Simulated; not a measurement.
Species: C2F5 (charge 0, doublet). It need not be the lowest isomer of its formula. 
Structure (B3LYP-D3(BJ)/def2-TZVP minimum search):
SMILES: F[C](C(F)(F)F)F
```xyz
7

F      1.2952    -1.2614     0.4669
C      0.9165    -0.1563    -0.1484
F      1.6242     0.8916     0.2315
C     -0.5842     0.0717    -0.1605
F     -1.0661     0.2810     1.0801
F     -0.8739     1.1429    -0.9033
F     -1.2010    -0.9977    -0.6692
```
Charge 0, spin multiplicity 2.


Wanted: enthalpy of formation at 298 K (from the atomisation energy, B3LYP-D3(BJ)/def2-TZVP harmonic zero-point and thermal terms from the program, and the atoms' enthalpies of formation in the G2/97 table; no spin-orbit terms, and no core term in the frozen-core levels), in kcal/mol. Correlated levels leave the core frozen unless marked. UHF or UKS for open shells. No spin-orbit coupling. Non-relativistic. The coupled-cluster limit lacks core correlation, which all-electron functionals hold. CBS(X,Y): correlation extrapolated as X^-3; Hartree-Fock from the larger set. The bracket is a focal-point correction in the basis named.

| level | program | enthalpy of formation at 298 K (kcal/mol) | minus last row |
|---|---|---|---|
| PBE0/STO-3G | unnamed code | -228.0 | -12.7 |
| PBE0-D3(BJ)/def2-TZVP | unnamed code + dftd3 | -226.9 | -11.6 |
| r2SCANh/def2-TZVPD | unnamed code | -217.0 | -1.7 |
| r2SCAN0/def2-TZVPD | unnamed code | -199.4 | 15.9 |
| B2GP-PLYP-D4/def2-TZVPD | unnamed code + dftd4 | -208.3 | 7.0 |
| MP2/6-31G | unnamed code | -76.9 | 138.4 |
| RI-MP2/CBS(cc-pVTZ,cc-pVQZ)+[CCSD(T)-MP2]/cc-pVTZ | unnamed code | -215.3 | 0.0 |
